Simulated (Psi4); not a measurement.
# SCAN/pcseg-3 (density fitting, sweep point 4) run of P3H3 (cyclo-(PH)3)

Aim: the energy change on altering one bond length of P3H3 (cyclo-(PH)3) at SCAN/pcseg-3 (density fitting, sweep point 4), from 2 runs. The job is set up through a Python script.

The results are computed with Psi4 1.11.

## 1. The structure to begin with

P3H3: 6 atoms, total charge 0, spin state singlet. The coordinates come from a GFN2-xTB relaxation.

Bond lengths: P1–P2 2.199 Å, P1–P3 2.168 Å, P2–P3 2.168 Å, P1–H4 1.401 Å, P2–H5 1.401 Å, P3–H6 1.401 Å. Angles: P1–P2–P3 59.5°, P2–P1–P3 59.5°, P1–P3–P2 60.9°, P1–P2–H5 97.4°, P3–P2–H5 94.1°, P2–P1–H4 97.4°, P3–P1–H4 94.1°, P1–P3–H6 93.9°, P2–P3–H6 93.9°.

## 2. The energy at SCAN/pcseg-3 (density fitting, sweep point 4)

The input, job.py:

```python
import psi4

psi4.set_memory(1600000000)
psi4.set_num_threads(1)
psi4.set_output_file('psi4.out', False)

geom = psi4.geometry("""
0 1
P      1.079820    -0.436260     0.558450
P     -0.155940     1.281560    -0.039180
P     -0.438170    -0.654020    -0.974030
H      0.251790    -0.903660     1.587250
H     -1.185550     1.094390     0.892150
H      0.448060    -0.382020    -2.024650
symmetry c1
""")

psi4.set_options({
    'basis': 'pcseg-3',
    'puream': True,
    'scf_type': 'df',
    'dft_radial_points': 99,
    'dft_spherical_points': 590,
})

result = psi4.energy("scan")
print(f'scan energy: {result:.10f} Eh')
for k, v in sorted(psi4.core.scalar_variables().items()):
    print(f'{k:45s} {v:18.10f}')
```

On the command line:

```bash
python job.py
```

psi4.out:

```text
[...]
  Running in c1 symmetry.
[...]
  Nuclear repulsion =  199.171741553215043
[...]
  Multiplicity = 1
[...]
  Nalpha       = 24
  Nbeta        = 24
[...]
    Number of basis functions: 291
[...]
   @DF-RKS iter   1: -1025.85498794510704    2.22851e-02   1.97423e-03 DIIS/ADIIS
[...]
   @DF-RKS iter   9: -1026.00867085314849   -1.57645e-07   1.25380e-07 DIIS
[...]
    Orbital Energies [Eh]
    ---------------------
    Doubly Occupied:
       1A    -76.770303     2A    -76.770261     3A    -76.770260
       4A     -6.480572     5A     -6.480360     6A     -6.480314
       7A     -4.625945     8A     -4.625574     9A     -4.625532
      10A     -4.624329    11A     -4.624063    12A     -4.623943
      13A     -4.621651    14A     -4.621176    15A     -4.621094
      16A     -0.715526    17A     -0.537699    18A     -0.536530
      19A     -0.391716    20A     -0.358199    21A     -0.310340
      22A     -0.266684    23A     -0.254547    24A     -0.244101
[...]
  @DF-RKS Final Energy: -1026.00867085314849
   => Energetics <=
    Nuclear Repulsion Energy =            199.1717415532150426
    One-Electron Energy =               -1815.4084080180368801
    Two-Electron Energy =                 661.2510685049802532
    DFT Exchange-Correlation Energy =     -71.0230728933069173
    Empirical Dispersion Energy =           0.0000000000000000
    VV10 Nonlocal Energy =                  0.0000000000000000
    Total Energy =                      -1026.0086708531484874
[...]
 Multipole Moments:
 ------------------------------------------------------------------------------------
     Multipole            Electronic (a.u.)      Nuclear  (a.u.)        Total (a.u.)
 ------------------------------------------------------------------------------------
 L = 1.  Multiply by 2.5417464519 to convert [e a0] to [Debye]
 Dipole X            :          0.7451602           -0.9101347           -0.1649744
 Dipole Y            :          0.2865016           -0.3584380           -0.0719363
 Dipole Z            :         -0.7178927            0.8521392            0.1342466
 Magnitude           :                                                    0.2245296
[...]
```

Standard output:

```text
scan energy: -1026.0086708531 Eh
CURRENT ENERGY                                  -1026.0086708531
CURRENT REFERENCE ENERGY                        -1026.0086708531
DD SOLVATION ENERGY                                 0.0000000000
DFT FUNCTIONAL TOTAL ENERGY                     -1026.0086708531
DFT TOTAL ENERGY                                -1026.0086708531
DFT VV10 ENERGY                                     0.0000000000
DFT XC ENERGY                                     -71.0230728933
GRID ELECTRONS ALPHA                               24.0000007190
GRID ELECTRONS BETA                                24.0000007190
GRID ELECTRONS TOTAL                               48.0000014380
NUCLEAR REPULSION ENERGY                          199.1717415532
ONE-ELECTRON ENERGY                             -1815.4084080180
PCM POLARIZATION ENERGY                             0.0000000000
PE ENERGY                                           0.0000000000
SCF ITERATION ENERGY                            -1026.0086708531
SCF ITERATIONS                                      9.0000000000
SCF TOTAL ENERGY                                -1026.0086708531
TWO-ELECTRON ENERGY                               661.2510685050
XC GRID RADIAL POINTS                              99.0000000000
XC GRID SPHERICAL POINTS                          590.0000000000
XC GRID TOTAL POINTS                           334873.0000000000
```

Run time: 59 s. Hardware: 1 thread of AMD EPYC 9R45 (Zen 5), shared host; peak memory 1.4 GiB.

## 3. The distorted shape at the same level

The input, job.py:

```python
import psi4

psi4.set_memory(1600000000)
psi4.set_num_threads(1)
psi4.set_output_file('output.dat', False)

molecule = psi4.geometry("""
0 1
P      1.285762    -0.398822     0.372166
P      0.050002     1.318998    -0.225464
P     -0.232228    -0.616582    -1.160314
H      0.457732    -0.866222     1.400966
H     -1.185550     1.094390     0.892150
H      0.654002    -0.344582    -2.210934
symmetry c1
""")

psi4.set_options({
    'basis': 'pcseg-3',
    'reference': 'rks',
    'puream': True,
    'scf_type': 'df',
    'dft_radial_points': 99,
    'dft_spherical_points': 590,
})

e_tot = psi4.energy('scan', molecule=molecule)
print('E =', round(e_tot, 9))
for k, v in sorted(psi4.core.scalar_variables().items()):
    print(f'{k:45s} {v:18.10f}')
```

On the command line:

```bash
python job.py
```

output.dat:

```text
[...]
  Running in c1 symmetry.
[...]
  Nuclear repulsion =  197.856887109889470
[...]
  Multiplicity = 1
[...]
  Nalpha       = 24
  Nbeta        = 24
[...]
    Number of basis functions: 291
[...]
   @DF-RKS iter   1: -1025.83672986599345   -3.19538e-02   1.97096e-03 DIIS/ADIIS
[...]
   @DF-RKS iter   9: -1025.99175408423866   -2.36467e-07   2.19781e-07 DIIS
[...]
    Orbital Energies [Eh]
    ---------------------
    Doubly Occupied:
       1A    -76.787394     2A    -76.771784     3A    -76.771421
       4A     -6.493209     5A     -6.481994     6A     -6.481523
       7A     -4.638844     8A     -4.636302     9A     -4.635003
      10A     -4.627103    11A     -4.626816    12A     -4.625716
      13A     -4.625226    14A     -4.623115    15A     -4.622307
      16A     -0.713967    17A     -0.538632    18A     -0.518196
      19A     -0.383516    20A     -0.358016    21A     -0.302517
      22A     -0.268197    23A     -0.255133    24A     -0.245595
[...]
  @DF-RKS Final Energy: -1025.99175408423866
   => Energetics <=
    Nuclear Repulsion Energy =            197.8568871098894704
    One-Electron Energy =               -1812.6864689728222402
    Two-Electron Energy =                 659.7944027670297373
    DFT Exchange-Correlation Energy =     -70.9565749883354471
    Empirical Dispersion Energy =           0.0000000000000000
    VV10 Nonlocal Energy =                  0.0000000000000000
    Total Energy =                      -1025.9917540842386643
[...]
 Multipole Moments:
 ------------------------------------------------------------------------------------
     Multipole            Electronic (a.u.)      Nuclear  (a.u.)        Total (a.u.)
 ------------------------------------------------------------------------------------
 L = 1.  Multiply by 2.5417464519 to convert [e a0] to [Debye]
 Dipole X            :          1.0332675           -1.1030861           -0.0698186
 Dipole Y            :          0.3001933           -0.3935144           -0.0933211
 Dipole Z            :         -0.9694958            1.0266727            0.0571768
 Magnitude           :                                                    0.1298178
[...]
```

Standard output:

```text
E = -1025.991754084
CURRENT ENERGY                                  -1025.9917540842
CURRENT REFERENCE ENERGY                        -1025.9917540842
DD SOLVATION ENERGY                                 0.0000000000
DFT FUNCTIONAL TOTAL ENERGY                     -1025.9917540842
DFT TOTAL ENERGY                                -1025.9917540842
DFT VV10 ENERGY                                     0.0000000000
DFT XC ENERGY                                     -70.9565749883
GRID ELECTRONS ALPHA                               23.9999997687
GRID ELECTRONS BETA                                23.9999997687
GRID ELECTRONS TOTAL                               47.9999995374
NUCLEAR REPULSION ENERGY                          197.8568871099
ONE-ELECTRON ENERGY                             -1812.6864689728
PCM POLARIZATION ENERGY                             0.0000000000
PE ENERGY                                           0.0000000000
SCF ITERATION ENERGY                            -1025.9917540842
SCF ITERATIONS                                      9.0000000000
SCF TOTAL ENERGY                                -1025.9917540842
TWO-ELECTRON ENERGY                               659.7944027670
XC GRID RADIAL POINTS                              99.0000000000
XC GRID SPHERICAL POINTS                          590.0000000000
XC GRID TOTAL POINTS                           335293.0000000000
```

Run time: 57 s. Hardware: 1 thread of AMD EPYC 9R45 (Zen 5), shared host; peak memory 1.4 GiB.

## 4. What came out

At SCAN/pcseg-3 (density fitting, sweep point 4):

| quantity | value |
| --- | --- |
| first shape: total energy | -1026.00867 Eh |
| first shape: dipole moment | 0.57 D |
| first shape: HOMO energy | -6.64 eV |
| first shape: LUMO energy | -1.36 eV |
| first shape: HOMO–LUMO gap | 5.28 eV |
| distorted shape: total energy | -1025.99175 Eh |
| distorted shape: dipole moment | 0.33 D |
| distorted shape: HOMO energy | -6.68 eV |
| distorted shape: LUMO energy | -1.75 eV |
| distorted shape: HOMO–LUMO gap | 4.93 eV |
| energy change with the P2–H5 bond stretched from 1.401 to 1.681 Å | 0.460 eV |

What this shows: With the P2–H5 bond stretched from 1.401 to 1.681 Å the energy rises by 0.46 eV (10.6 kcal/mol). The first shape isn't relaxed at this level, so the change isn't measured from a minimum.
